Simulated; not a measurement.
Band gap (eV) of 24 crystals, most of them layered, chain-like or molecular, computed with LDA (plane waves, PAW) and with PBEsol (PAW). The set holds measured phases with no doubt noted on the run or the magnetic state but for the caveats below. 52 more of the class have both values but aren't in it, for one of these reasons: built or high-temperature cells, doubts on the run or the magnetic state, unlike cells, values of zero, database compounds that came out metallic. Solids without a value at one level (not run, failed, or a magnetic order lost), or held back for tests, aren't counted.

All rows, in order of the shift (worked out from unrounded values):

```csv
solid,LDA,PBEsol,shift (eV)
litharge SnO,0.13,0.03,-0.10
litharge PbO,1.16,1.14,-0.03
"SnPS3 (Pc, No. 7)",1.68,1.69,+0.01
trigonal Te,0.10,0.12,+0.02
1T (CdI2-type) ZrSe2,0.16,0.18,+0.03
tetradymite Bi2Te3,0.21,0.24,+0.03
"AsSe (P2₁/c, No. 14)",0.90,0.93,+0.03
"TlGaTe2 (I4/mcm, No. 140)",0.22,0.26,+0.03
"TlS (I4/mcm, No. 140)",0.11,0.15,+0.04
"TlInSe2 (I4/mcm, No. 140)",0.45,0.50,+0.04
tetradymite Bi2Se3,0.09,0.14,+0.04
solid iodine,1.03,1.07,+0.04
trigonal Se,0.92,0.97,+0.05
"TlGaSe2 (C2/c, No. 15)",1.09,1.14,+0.05
"Tl4HgI6 (P4/mnc, No. 128)",1.19,1.24,+0.05
"SnClF (Pnma, No. 62)",3.14,3.20,+0.06
1T (CdI2-type) SnSe2,0.38,0.45,+0.07
solid bromine,1.48,1.56,+0.08
1T (CdI2-type) PbI2,2.04,2.12,+0.08
hexagonal BN,4.04,4.13,+0.09
1T (CdI2-type) SnS2,1.18,1.28,+0.10
solid chlorine,2.31,2.41,+0.10
1T (CdI2-type) MgI2,3.33,3.43,+0.11
1T (CdI2-type) CdI2,2.16,2.27,+0.11
```

The shift from LDA to PBEsol has a median of +0.05 eV, and eight in ten lie between +0.01 eV and +0.10 eV; PBEsol is the larger in 22 of 24.

The program's runs of these crystals have no spin polarisation.

Density-functional gaps are differences of (generalised) Kohn–Sham levels.

Levels without +SOC have no spin–orbit coupling; where heavier elements are present it shifts gaps, mostly down, and can invert bands. Cells: both levels at the measured cell, with the same atomic positions (measured ones in some crystals, such as Bi2Te3, Bi2Se3, litharge PbO and TlGaSe2; relaxed with PBEsol in others, such as solid chlorine). The program's density-functional and Hartree–Fock values are scalar-relativistic unless marked +SOC, with PAW data made under PBE.
